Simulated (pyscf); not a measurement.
Elementary routes open to HN=Nb(Cl)(Cl)–Cl + H₂O in the gas phase (singlet surface):
A. HN=Nb(OH)(Cl)–Cl + HCl (Cl–Nb, H–O broken; Nb–O, Cl–H formed)
B. H₂N–Nb(OH)(Cl)(Cl)–Cl (H–O broken; H–N, Nb–O formed)

Structures and frequencies: ωB97X-D3(BJ)/def2-SVP in PySCF.

Task: Rank the routes by free-energy barrier at 298 K, lowest first, for ωB97M-D3(BJ)/def2-TZVP energies (ideal gas, 1 atm, RRHO with modes under 100 cm⁻¹ raised to 100, one conformer, R ln 2 for chiral ones without a mode under 150 cm⁻¹).

Result: A (15.9 kcal/mol), B (23.4 kcal/mol)

Route A is the fastest of these, ahead of the next by 7.4 kcal/mol. The most stable products are those of B (ΔG = -8.9 kcal/mol), whose barrier is 7.4 kcal/mol higher: the kinetic and the thermodynamic product differ. At 1200 K A is still the fastest. A: On the reactant side the descent ends in an adduct with a Nb–O contact (not fully relaxed), 1.5 kcal/mol under the separated species and 8.7 kcal/mol under the saddle at ωB97X-D3(BJ)/def2-TZVP. On the product side the descent ends in a complex, 5.9 kcal/mol under the separated species and 7.2 kcal/mol under the saddle at ωB97X-D3(BJ)/def2-TZVP. B: On the reactant side the descent ends in an adduct with a Nb–O contact, 15.3 kcal/mol under the separated species and 28.2 kcal/mol under the saddle at ωB97X-D3(BJ)/def2-TZVP. Only these routes are compared; each barrier is that of the saddle found, and lower ones may exist. Elements past Kr carry the def2 core potentials, without spin-orbit coupling.
